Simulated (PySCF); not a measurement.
Gas-phase reaction: AlH(CH3)2 + 2 C2HF + C3H6 (propylene) = Al(CH3)F2 + 2 C4H6 (cyclic)

Method: PySCF energies plus ideal-gas RRHO corrections (1 bar). † marks an energy on the PBE0/def2-TZVP geometry and frequencies; other levels use their own. 6-31G* has spherical d functions here. All species are closed-shell singlets. B3LYP is the form with VWN-RPA correlation. Methyl groups turn as free rotors in AlH(CH3)2, Al(CH3)F2. AlH(CH3)2, Al(CH3)F2: computed as isolated molecules; such fragments, hydroxides, amides, oligomers or adducts are transient or little studied in the gas. The harmonic model lacks anharmonicity and excited electronic states, which grow with temperature; levels with a mode under 35 cm⁻¹ are left out. Internal rotation in C3H6 (propylene) is treated as a harmonic vibration of one conformer, which makes the entropy rough.

ΔH° and ΔS° at 298 K: B3LYP/def2-TZVP† -702 kJ, -200 J/K; HF/6-31G* -732 kJ, -197 J/K; HF/def2-TZVP† -704 kJ, -200 J/K.

Problem. With the heat capacities included, give log10 K (1 bar) at 600, 1000, 1200, 1400, 1600 K from B3LYP/def2-TZVP†, HF/6-31G*, HF/def2-TZVP†.

Solution. 
| T (K) | B3LYP/def2-TZVP† | HF/6-31G* | HF/def2-TZVP† |
|---|---|---|---|
| 600 | 50.3 | 53.1 | 50.5 |
| 1000 | 25.5 | 27.2 | 25.6 |
| 1200 | 19.3 | 20.7 | 19.4 |
| 1400 | 14.9 | 16.1 | 15.0 |
| 1600 | 11.5 | 12.7 | 11.6 |
